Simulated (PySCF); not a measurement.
Stepwise substitution at one centre (B Cl-CH3). Isolated molecules, 0 K electronic values unless said otherwise. Strings in code marks are SMILES.

The S1 excitation (TDA) from two functionals at the same geometries (PBE0-D4/def2-TZVP), both in PySCF: PBE-D3(BJ)/def2-TZVP and B3LYP-D3(BJ)/def2-TZVP. B3LYP has the VWN-RPA correlation part, as in Gaussian. Excitations are Tamm–Dancoff values on a coarser integration grid. The basis has no diffuse functions, so Rydberg states are missing or too high.

```
species                                   B3LYP-D3(BJ)/def2-TZVP (eV)
----------------------------------------  ---------------------------
0 of 3 Cl replaced by CH3 (`ClB(Cl)Cl`)                          5.61
1 of 3 Cl replaced by CH3 (`B(Cl)(C)Cl`)                         5.91
2 of 3 Cl replaced by CH3 (`CB(C)Cl`)                            5.77
3 of 3 Cl replaced by CH3 (`CB(C)C`)                             6.49
```

Problem. What does PBE-D3(BJ)/def2-TZVP give for each?

Solution. 
- 0 of 3 Cl replaced by CH3 (`ClB(Cl)Cl`): 5.12
- 1 of 3 Cl replaced by CH3 (`B(Cl)(C)Cl`): 5.41
- 2 of 3 Cl replaced by CH3 (`CB(C)Cl`): 5.33
- 3 of 3 Cl replaced by CH3 (`CB(C)C`): 6.12
Over these rows, drawn at random from the members with no instability flagged (it was tested for open shells, ions and some series alone), PBE minus B3LYP-D3(BJ): mean -0.45 eV, from -0.50 eV to -0.36 eV.
